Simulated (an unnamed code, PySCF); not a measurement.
Breaking the N1–H2 bond and 2 like it together in NH3 (SMILES N) (multiplicity 1 held, fragments rigid). Energies count from the point at 1.014 Å.
Geometry at that point (charge 0, multiplicity 1):
```tsv
atom	x (Å)	y (Å)	z (Å)
N	0.0004	-0.0009	0.1116
H	-0.5856	-0.7374	-0.2646
H	-0.3489	0.8782	-0.2523
H	0.9319	-0.1345	-0.2646
```

Unrestricted levels (U-) break spin symmetry where that is lower. Active spaces are followed from a long bond inwards. Levels need not reach the same state.

Frozen-core correlation. Rows in 6-31G* carry no dispersion term and start afresh at each structure (6-31G* with six Cartesian d functions).

Codes used: unnamed code (Gaussian orbitals); PySCF for 6-31G* rows. Each number belongs to the level named beside it.

Energies in kJ/mol.

```csv
R (Å),R-HF/6-31G*,R-B3LYP/6-31G*,U-SCS-MP2/cc-pVTZ,"FIC-MRCISD on CASSCF(6,6)/cc-pVTZ","FIC-MRCISD+Q on CASSCF(6,6)/cc-pVTZ"
0.811,402,433,408,407,410
0.912,70,88,78,78,79
1.014,0,0,0,0,0
1.115,71,48,57,55,54
1.216,214,164,180,175,174
1.368,481,382,410,397,396
1.520,756,604,828,611,611
1.774,1176,933,1100,888,891
2.027,1533,1204,1179,1056,1062
2.331,1894,1459,1208,1146,1155
2.737,2256,1699,1217,1181,1191
3.243,2574,1886,1220,1190,1200
```

Doubts at one or more of the structures used: a restricted determinant that unrestricted orbitals would lower (R-HF/6-31G*, R-B3LYP/6-31G*); a spin-contaminated determinant (U-SCS-MP2/cc-pVTZ).

The unnamed code is a quantum-chemistry and plane-wave program.
